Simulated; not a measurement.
Input:

Input:
```yaml
crystal:
  periodic: [false, false, false]
  atoms:
    - {symbol: P, position_ang: [0.00516854, -0.00153424, 0.11648047]}
    - {symbol: H, position_ang: [-0.05009241, 1.03292111, -0.85964720]}
    - {symbol: H, position_ang: [-0.02743573, -1.00990756, -0.88755990]}
basis:
  gaussian:
    orbitals: def2-TZVPD
hamiltonian:
  xc: {name: PBE0}
total_charge: 1
```

**Question.** Which total energy does the run end on?

**Answer.** -342.01351 Eh (PBE0/def2-TZVPD). The basis has 61 functions.
